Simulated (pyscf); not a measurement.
Four-centre exchange: `[SiH3][PH2]` + `[SiH4]` → `[SiH3][PH2]` + `[SiH4]`

Gas phase, singlet surface, charge 0. Bonds broken: Si2–H5, Si8–H9. Bonds formed: Si2–H9, H5–Si8. PySCF, gas phase, ωB97X-D3(BJ)/def2-SVP geometries. Correlated levels are frozen-core, on RHF or UHF. ΔMP2 is the change of the MP2 total energy from the triple- to the quadruple-zeta basis.

Transition state (Å):

```xyz
12

P     -1.0754    -1.6939    -0.7846
Si    -0.2380    -0.2804     0.7493
H     -0.3972    -2.8357    -0.2713
H     -0.1062    -1.3773    -1.7761
H     -0.4674     0.9030    -0.4579
H     -0.3772    -1.1222     2.0080
H      1.1639     0.2250     0.8449
Si    -1.5415     1.9412     0.3843
H     -1.2720     0.7515     1.5075
H     -2.4218     2.5369     1.4664
H     -2.5162     1.6340    -0.7031
H     -0.4809     2.9787     0.2173
```

One imaginary mode, 606i cm⁻¹; descent along it reached the two sides named.

```csv
bond,change,reactant side (Å),saddle,product side
Si2–H5,breaks,1.492,1.706,3.6
Si8–H9,breaks,1.491,1.658,3.9
Si2–H9,forms,3.6,1.646,1.490
H5–Si8,forms,3.3,1.715,1.491
```

Electronic energies relative to the separated reactants (kJ/mol):

```csv
level,barrier,reaction energy,reverse barrier
ωB97X-D3(BJ)/def2-TZVP,199.6,0.0,199.6
PBE/def2-TZVP,194.5,0.0,194.5
r²SCAN/def2-TZVP,198.4,0.0,198.4
B3LYP-D3(BJ)/def2-TZVP,211.8,0.0,211.8
PBE0-D3(BJ)/def2-TZVP,191.9,0.0,191.9
M06-2X/def2-TZVP,212.6,0.0,212.6
ωB97M-D3(BJ)/def2-TZVP,211.8,0.0,211.8
HF/def2-TZVP,285.5,0.0,285.5
MP2/def2-QZVPP,213.3,0.0,213.3
CCSD/def2-TZVPP,228.9,0.0,228.9
CCSD(T)/def2-TZVPP,220.3,0.0,220.3
CCSD(T)/def2-TZVPP + ΔMP2(QZVPP),216.0,0.0,216.0
```

With CCSD(T)/def2-TZVPP + ΔMP2(QZVPP) energies and thermal terms (ideal gas, 1 atm, RRHO with modes under 100 cm⁻¹ raised to 100, one conformer, R ln 2 for chiral ones without a mode under 150 cm⁻¹), in kJ/mol:

| T (K) | ΔH‡ | ΔG‡ | ΔH | ΔG |
|---|---|---|---|---|
| 298 | 218.8 | 261.3 | 0.0 | 0.0 |
| 600 | 219.3 | 304.2 | 0.0 | 0.0 |
| 900 | 221.3 | 346.3 | 0.0 | 0.0 |
| 1200 | 223.8 | 387.6 | 0.0 | 0.0 |

At the saddle there is also a short Si–Si contact that neither side keeps. This is the saddle that the search found; another between the same sides may lie lower. The CCSD(T) − MP2 part came from the unnamed code, without density fitting, on the same reference.
